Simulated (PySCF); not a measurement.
**Identify the compound**

Molecular formula: C₄H₈O₂. Simulated spectra:

1H NMR (500 MHz, computed): δ 3.60 (s, 3H), 2.17 (q, J = 8.5 Hz, 2H), 1.04 (t, J = 8.5 Hz, 3H).

13C{1H} NMR (computed): δ 178.9 (C), 51.7 (CH3), 28.3 (CH2), 9.6 (CH3).

Computed data (PySCF 2.14.0 with density-fitted response routines): σ from GIAO-PBE0/pcSseg-1, J couplings at B3LYP/pcJ-1 (without the spin–dipole term), PBE0-D3(BJ)/def2-SVP structure. One conformer, rapidly exchanging positions averaged, no solvent model, relativity neglected.

Chemical shifts δ = σref − σ; 1H, 13C against TMS, all at this level.

Problem. What is the structure?

Solution. 
- Rings plus π bonds: 1 (no ring in the answer).
- 4 carbon signals for 4 carbons: no two carbons are equivalent.
- Carbon types of the structure: 1 × C, 1 × CH2, 2 × CH3, which accounts for all hydrogens.
- δC 178.9: ester carbonyl carbon; it is a carbonyl in resonance with an O or N lone pair, the region of acids, esters and amides.
- δC 51.7: methyl carbon bonded to O; deshielded by the electronegative neighbour.
- δC 28.3: sp3 CH2 α to a carbonyl; the adjacent C=O deshields it moderately.
- δC 9.6: methyl carbon; aliphatic region, no heteroatom directly attached.
- δH 3.60: hydrogen on a methyl carbon bonded to O; its carbon carries O, an electronegative neighbour.
- δH 2.17: hydrogen on an sp3 CH2 α to a carbonyl; α to C=O.
- δH 1.04: hydrogen on a methyl carbon.
- The protons at 1.04 and 2.17 share a coupling of 8.5 Hz (vicinal).

The compound is methyl propanoate (SMILES CCC(=O)OC).

The shifts were computed for this structure.

Splittings below 1 Hz are ignored in the labels, and close J values are merged. Unscaled 3J(H,H) at this level run about 9 % above measured values. Shifts are as computed. Against solution values, carbons near 30 ppm lie about +2 ppm off and those near 130 ppm about +4 ppm. Of 246 compounds with measured shifts, 49 miss one by over three times the rms of a fit or turn the order of signals round; such compounds aren't used in these exercises.

Wall times with 14 atoms in the input: PBE0/pcSseg-1 NMR shielding, 11 s; B3LYP/pcJ-1 indirect spin-spin coupling, 23 s. They ran on one thread (processor not recorded). The times give a sense of scale, and aren't a controlled comparison.
